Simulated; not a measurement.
Reaction: C2H6S (SMILES CCS) → CH3 (SMILES [CH3], doublet) + CH3S (SMILES S[CH2], doublet) (the C-C bond breaks)
Each species at its own B3LYP-D3(BJ)/def2-TZVP minimum, one conformer.

Total energies in hartree. Open shells are spin-unrestricted; no spin-orbit coupling. Cores are frozen in correlated methods. No relativity.

| species | HF/cc-pV(T+d)Z | CCSD(T)/cc-pV(T+d)Z | HF/cc-pV(Q+d)Z | CCSD(T)/cc-pV(Q+d)Z | CCSD(T)/cc-pV(D+d)Z | CCSDT(Q)/cc-pV(D+d)Z |
|---|---|---|---|---|---|---|
| 1: C2H6S (ethanethiol, SMILES CCS) | -476.80680 | -477.41208 | -476.81570 | -477.45475 | -477.26037 | -477.26211 |
| 2: CH3 (SMILES [CH3], doublet) | -39.57748 | -39.76098 | -39.58026 | -39.77245 | -39.71583 | -39.71634 |
| 3: CH3S (SMILES [CH2]S, doublet) | -437.13154 | -437.50973 | -437.13813 | -437.53984 | -437.40484 | -437.40627 |

Task: Work out the bond dissociation energy (0 K, harmonic B3LYP-D3(BJ) zero-point energies) in kcal/mol: take Hartree-Fock from cc-pV(Q+d)Z, extrapolate the CCSD(T) correlation energy as X^-3 (X = 3, 4), and add CCSDT(Q) - CCSD(T) in cc-pV(D+d)Z. The further terms named in the bracket sum to -0.01365 hartree. 1 hartree = 627.51 kcal/mol.

Result: 
Species 1: correlation (64·(-0.63905) - 27·(-0.60528))/37 = -0.66369; step -0.00174; E1 = -476.81570 + (-0.66369) + (-0.00174) = -477.48113
Species 2: correlation (64·(-0.19219) - 27·(-0.18350))/37 = -0.19853; step -0.00051; E2 = -39.58026 + (-0.19853) + (-0.00051) = -39.77930
Species 3: correlation (64·(-0.40171) - 27·(-0.37819))/37 = -0.41887; step -0.00143; E3 = -437.13813 + (-0.41887) + (-0.00143) = -437.55843
-1·E1 +1·E2 +1·E3 -0.01365 = 0.12975 hartree = 81.4 kcal/mol.
